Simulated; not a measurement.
**Nudged elastic band run: CH3SSi**

Input file:

```yaml
crystal:
  periodic: [false, false, false]
  atoms:
    - { symbol: Si, position_ang: [-0.828986, 0.374753, -0.781802] }
    - { symbol: C, position_ang: [0.185148, -0.376511, 0.339549] }
    - { symbol: S, position_ang: [1.026362, -0.452103, 1.786255] }
    - { symbol: H, position_ang: [-1.542336, -0.418187, -1.809572] }
    - { symbol: H, position_ang: [-1.054523, 1.842628, -0.888632] }
    - { symbol: H, position_ang: [2.214343, -0.97057, 1.354201] }
magnetization:
  spin_polarized: true
  initial_magnetization: 1
basis:
  gaussian: { orbitals: def2-SVP }
hamiltonian:
  xc: b3lyp
  dispersion: d4
neb:
  order_check: false
  images: 9
  f_tol: 0.05
  max_iterations: 47
  final_atoms:
    - { symbol: Si, position_ang: [-0.81165896, 0.38113542, -0.79801336] }
    - { symbol: C, position_ang: [0.42562041, -0.30254186, 0.12415597] }
    - { symbol: S, position_ang: [1.78162922, -0.24842948, 1.1063727] }
    - { symbol: H, position_ang: [-1.52056661, -0.41727092, -1.82460948] }
    - { symbol: H, position_ang: [-1.32231878, 1.77185967, -0.65199594] }
    - { symbol: H, position_ang: [1.44730271, -1.18474283, 2.04408911] }
  initial_path:
    images:
      - { positions_ang: [[-0.828986, 0.374753, -0.781802], [0.185148, -0.376511, 0.339549], [1.026362, -0.452103, 1.786255], [-1.542336, -0.418187, -1.809572], [-1.054523, 1.842628, -0.888632], [2.214343, -0.97057, 1.354201]] }
      - { positions_ang: [[-0.80802972, 0.36964157, -0.76024485], [0.14048119, -0.47689858, 0.35454509], [1.00870891, -0.45682929, 1.78266791], [-1.53551651, -0.39146692, -1.79334466], [-0.99946531, 1.83447131, -0.88881737], [2.19382944, -0.87890809, 1.30519289]] }
      - { positions_ang: [[-0.78707345, 0.36453014, -0.73868771], [0.09581438, -0.57728617, 0.36954118], [0.99105582, -0.46155557, 1.77908083], [-1.52869701, -0.36474684, -1.77711732], [-0.94440762, 1.82631462, -0.88900275], [2.17331587, -0.78724618, 1.25618477]] }
      - { positions_ang: [[-0.76611717, 0.35941871, -0.71713056], [0.05114758, -0.67767375, 0.38453727], [0.97340273, -0.46628186, 1.77549374], [-1.52187752, -0.33802676, -1.76088999], [-0.88934992, 1.81815793, -0.88918812], [2.15280231, -0.69558426, 1.20717666]] }
      - { positions_ang: [[-0.7451609, 0.35430728, -0.69557341], [0.00648077, -0.77806133, 0.39953336], [0.95574964, -0.47100814, 1.77190665], [-1.51505802, -0.31130669, -1.74466265], [-0.83429223, 1.81000124, -0.88937349], [2.13228874, -0.60392235, 1.15816854]] }
      - { positions_ang: [[-0.72420462, 0.34919585, -0.67401626], [-0.03818604, -0.87844892, 0.41452944], [0.93809656, -0.47573443, 1.76831957], [-1.50823853, -0.28458661, -1.72843531], [-0.77923454, 1.80184454, -0.88955886], [2.11177518, -0.51226044, 1.10916043]] }
      - { positions_ang: [[-0.74169549, 0.35558376, -0.69881568], [0.05457525, -0.76326751, 0.35645475], [1.10680309, -0.43027344, 1.63593019], [-1.51070414, -0.31112347, -1.74767014], [-0.88785139, 1.79584757, -0.84204628], [1.97888069, -0.64675692, 1.29614617]] }
      - { positions_ang: [[-0.75918636, 0.36197168, -0.7236151], [0.14733654, -0.6480861, 0.29838006], [1.27550962, -0.38481245, 1.50354082], [-1.51316976, -0.33766033, -1.76690498], [-0.99646824, 1.78985059, -0.7945337], [1.84598619, -0.7812534, 1.4831319]] }
      - { positions_ang: [[-0.77667722, 0.36835959, -0.74841452], [0.24009783, -0.53290468, 0.24030536], [1.44421616, -0.33935146, 1.37115144], [-1.51563538, -0.36419719, -1.78613981], [-1.10508509, 1.78385362, -0.74702111], [1.7130917, -0.91574987, 1.67011764]] }
      - { positions_ang: [[-0.79416809, 0.37474751, -0.77321394], [0.33285912, -0.41772327, 0.18223067], [1.61292269, -0.29389047, 1.23876207], [-1.51810099, -0.39073405, -1.80537464], [-1.21370194, 1.77785664, -0.69950853], [1.58019721, -1.05024635, 1.85710337]] }
      - { positions_ang: [[-0.81165896, 0.38113542, -0.79801336], [0.42562041, -0.30254186, 0.12415597], [1.78162922, -0.24842948, 1.1063727], [-1.52056661, -0.41727092, -1.82460948], [-1.32231878, 1.77185967, -0.65199594], [1.44730271, -1.18474283, 2.04408911]] }
```

Launched with:

```bash
$ dft run input.yaml --threads 1 --pin off --max-ram 2048MiB --backend cpu --events-out ev --progress --plain --runs-dir out
```

Output, in part (warnings, iteration lines, the closing report on the highest movable image, with atoms numbered from 0):

```
NEB end point (image 0): max|allowed force component| = 1.414e-2 eV/Å (the criterion of neb.relax_end_points is 1.000e-2)
NEB end point (image 10): max|allowed force component| = 1.090e-2 eV/Å (the criterion of neb.relax_end_points is 1.000e-2)
NEB iter   1: max|band force component| = 9.454e1 eV/Å  barrier→ = 23.0623 eV  barrier← = 23.0624 eV  Δτ_max = 0.1931 Å  (526 SCF iters)
NEB iter   2: max|band force component| = 4.366e1 eV/Å  barrier→ = 10.3208 eV  barrier← = 10.3209 eV  Δτ_max = 0.2000 Å  (355 SCF iters)
NEB iter   3: max|band force component| = 2.455e1 eV/Å  barrier→ = 4.6477 eV  barrier← = 4.6478 eV  Δτ_max = 0.1941 Å  (348 SCF iters)
NEB iter   4: max|band force component| = 1.252e1 eV/Å  barrier→ = 1.8705 eV  barrier← = 1.8706 eV  Δτ_max = 0.1956 Å  (349 SCF iters)
NEB iter   5: max|band force component| = 5.239e0 eV/Å  barrier→ = 0.6781 eV  barrier← = 0.6782 eV  Δτ_max = 0.1931 Å  (363 SCF iters)
NEB iter   6: max|band force component| = 1.986e0 eV/Å  barrier→ = 0.2870 eV  barrier← = 0.2870 eV  Δτ_max = 0.1960 Å  (372 SCF iters)
NEB iter   7: max|band force component| = 1.476e0 eV/Å  barrier→ = 0.5326 eV  barrier← = 0.5326 eV  Δτ_max = 0.1009 Å  (376 SCF iters)
NEB iter   8: max|band force component| = 1.196e0 eV/Å  barrier→ = 0.3062 eV  barrier← = 0.3063 eV  Δτ_max = 0.1005 Å  (363 SCF iters)
NEB iter   9: max|band force component| = 9.913e-1 eV/Å  barrier→ = 0.2676 eV  barrier← = 0.2676 eV  Δτ_max = 0.0991 Å  (371 SCF iters)
NEB iter  10: max|band force component| = 4.396e-1 eV/Å  barrier→ = 0.2511 eV  barrier← = 0.2512 eV  CI = image 4  Δτ_max = 0.1196 Å  (364 SCF iters)
NEB iter  11: max|band force component| = 4.033e-1 eV/Å  barrier→ = 0.2622 eV  barrier← = 0.2623 eV  CI = image 4  Δτ_max = 0.1010 Å  (352 SCF iters)
NEB iter  12: max|band force component| = 2.663e-1 eV/Å  barrier→ = 0.2606 eV  barrier← = 0.2607 eV  CI = image 4  Δτ_max = 0.1968 Å  (349 SCF iters)
NEB iter  13: max|band force component| = 5.126e-1 eV/Å  barrier→ = 0.2601 eV  barrier← = 0.2602 eV  CI = image 4  Δτ_max = 0.1009 Å  (338 SCF iters)
NEB iter  14: max|band force component| = 2.170e-1 eV/Å  barrier→ = 0.2600 eV  barrier← = 0.2600 eV  CI = image 4  Δτ_max = 0.0782 Å  (319 SCF iters)
NEB iter  15: max|band force component| = 1.970e-1 eV/Å  barrier→ = 0.2598 eV  barrier← = 0.2599 eV  CI = image 4  Δτ_max = 0.0281 Å  (307 SCF iters)
NEB iter  16: max|band force component| = 5.310e-2 eV/Å  barrier→ = 0.2597 eV  barrier← = 0.2597 eV  CI = image 4  Δτ_max = 0.0039 Å  (300 SCF iters)
NEB iter  17: max|band force component| = 2.070e-2 eV/Å  barrier→ = 0.2595 eV  barrier← = 0.2596 eV  CI = image 4  Δτ_max = 0.0000 Å  (755 SCF iters)
Total energy: -19789.69499983 eV, -727.2578773066 hartree
Atom 0 at    -0.947958     0.378748    -0.700799 Å, force     0.015531    -0.005815    -0.001006 eV/Å
Atom 1 at     0.352294    -0.014344     0.333740 Å, force    -0.015385     0.012888     0.011155 eV/Å
Atom 2 at     1.442343    -0.159517     1.617243 Å, force    -0.001316    -0.003098    -0.007323 eV/Å
Atom 3 at    -1.264750    -0.531450    -1.826736 Å, force    -0.002178     0.000463     0.001439 eV/Å
Atom 4 at    -1.384106     1.788629    -0.856220 Å, force     0.000348    -0.002104    -0.001574 eV/Å
Atom 5 at     1.802185    -1.462055     1.432772 Å, force     0.003000    -0.002333    -0.002690 eV/Å
Dipole moment:     0.028327    -0.167378     0.005989 e Å
```

It converged. A vibrational analysis at the climbing image gives one clearly imaginary mode, 598i cm⁻¹: a first-order saddle point.

Final band:

```
image  path coordinate (Å)  energy (kcal/mol)
    0                 0.00                0.0
    1                 0.29                0.2
    2                 0.59                1.2
    3                 0.88                4.0
    4                 1.17                6.0
    5                 1.37                5.0
    6                 1.57                2.8
    7                 1.77                1.2
    8                 1.97                0.4
    9                 2.16                0.1
   10                 2.36                0.0
```

Time of the run: 8.5 min on 1 thread of Arm Neoverse V1, with other jobs on the host, peak memory 0.16 GiB.
